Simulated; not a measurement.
# Structure relaxation of Ti₃Ag

The calculation used DFT PBE, scalar-relativistic, plane waves, PAW.

The start puts Ti₃Ag on the Ni3Sn (D0_19) structure type (P6_3/mmc, No. 194), with Ag in place of Sn, Ti in place of Ni, at a guessed volume.

The final relaxation ran on this input, with the default PAW datasets:

```yaml
crystal:
  lattice:
    - [5.7224547494, 0.0, 0.0]
    - [-2.8612273747, 4.955791185, 0.0]
    - [0.0, 0.0, 4.8748951805]
  atoms:
    - { symbol: Ti, position: [0.8331041182, 0.6662082364, 0.25] }
    - { symbol: Ti, position: [0.1668958818, 0.8331041182, 0.75] }
    - { symbol: Ti, position: [0.3337917636, 0.1668958818, 0.25] }
    - { symbol: Ti, position: [0.1668958818, 0.3337917636, 0.75] }
    - { symbol: Ti, position: [0.8331041182, 0.1668958818, 0.25] }
    - { symbol: Ti, position: [0.6662082364, 0.8331041182, 0.75] }
    - { symbol: Ag, position: [0.3333333333, 0.6666666667, 0.25] }
    - { symbol: Ag, position: [0.6666666667, 0.3333333333, 0.75] }
basis:
  ecutwfc: 420
kpoints:
  mp_grid: { grid: [12, 12, 8] }
hamiltonian:
  xc: pbe
scf:
  occupations: { method: gaussian, width: 0.1 }
output:
  forces: true
  stress: true
  eigenvalues: true
relax:
  adjacent_minimum: "off"
  f_tol: 0.01
  max_steps: 80
  cell: { stress_tol: 0.05 }
```

Launched as:

```bash
dft run input.yaml --threads 1 --pin off --max-ram 2560MiB --backend cpu --events-out ev --progress --plain --runs-dir out
```

It took 2.6 min on 1 thread of Intel(R) Xeon(R) Platinum 8259CL CPU @ 2.50GHz (Skylake/Cascade Lake) (shared host), peak memory 0.91 GiB.

End of the output:

```
SCF converged after 9 iterations
Free energy (F): -30178.294426 eV
Harris-Foulkes:  -30178.294426 eV  (|F-HF|=0.00e0)
Internal energy: -30178.224781 eV  (E = F + TS)
E sigma→0 (E₀):  -30178.259604 eV
Entropy (-TS):   -0.069646 eV (-8.706 meV/atom)
Fermi energy:    14.364413 eV
--- Per-component energies (eV) ---
  E_band       = -1471.312390
  E_kinetic    = 2684.700338
  E_local      = -9841.408679  (includes V_loc(G=0)·N_el)
  E_nonlocal   = 203.070206
  E_hartree    = 4261.813748
  E_xc         = -956.082359
  E_vxc        = -1203.611357  (∫ρ·V_xc dr)
  E_paw        = -14082.901880  (= ΣΔE_a)
  E_vpaw       = -1837.691738  (= ΣTr[D̂ρ^β])
  E_aug_tail   = 0.001344  (compensation charges beyond the density's cutoff)
  E_ewald      = -12447.417498
  E_smearing   = -0.069646  (= −TS)
  E_closure    =  0.000000  (closes the sum)
  Σ components = -30178.294426   (vs F -30178.294426, Δ=0.00e0)
--- Forces (eV/Å), atoms counted from 1 ---
  atom   1  Ti     0.00000000     0.00009178     0.00000000
  atom   2  Ti    -0.00007948     0.00004589     0.00000000
  atom   3  Ti    -0.00007948    -0.00004589     0.00000000
  atom   4  Ti     0.00000000    -0.00009178     0.00000000
  atom   5  Ti     0.00007948    -0.00004589     0.00000000
  atom   6  Ti     0.00007948     0.00004589     0.00000000
  atom   7  Ag     0.00000000     0.00000000     0.00000000
  atom   8  Ag     0.00000000     0.00000000     0.00000000
  max |Σ_I F_I| component: 5.79e-18 eV/Å
--- Stress (GPa, compression-positive) ---
        0.009081       0.000000       0.000000
        0.000000       0.009081       0.000000
        0.000000       0.000000       0.018376
  P = ⅓ Tr σ = 0.0122 GPa (0.122 kbar)
--- Relaxed structure (1 steps of the walk, 1 accepted, 1 SCFs on fresh bases) ---
  F+E_penalty+E_count = -30178.29442648 eV   max|allowed force component| = 9.178e-5 eV/Å   (the final SCF, on the basis selected at the relaxed cell)
  cell:  # Å, volume = 138.2486 Å³
    - [5.722455, 0.0, 0.0]
    - [-2.861227, 4.955791, 0.0]
    - [0.0, 0.0, 4.874895]
  atoms:
    - { symbol: Ti, position: [0.833104, 0.666208, 0.250000] }
    - { symbol: Ti, position: [0.166896, 0.833104, 0.750000] }
    - { symbol: Ti, position: [0.333792, 0.166896, 0.250000] }
    - { symbol: Ti, position: [0.166896, 0.333792, 0.750000] }
    - { symbol: Ti, position: [0.833104, 0.166896, 0.250000] }
    - { symbol: Ti, position: [0.666208, 0.833104, 0.750000] }
    - { symbol: Ag, position: [0.333333, 0.666667, 0.250000] }
    - { symbol: Ag, position: [0.666667, 0.333333, 0.750000] }
```

Absolute energies hang on the potentials; compare differences alone.

The result has space group P6_3/mmc (No. 194). Ti has 8 Ti at 2.86–2.95 Å and 4 Ag at 2.86–2.94 Å; Ag is coordinated by 12 Ti at 2.86–2.94 Å.

Against the elements it lies at 0.11 eV/atom. The zero of energy is the elements' standard structures at the same level; no fitted shifts are applied.

The k mesh leaves about 4 meV/atom of noise in metals.

A structure relaxed within its symmetry needn't be a true minimum.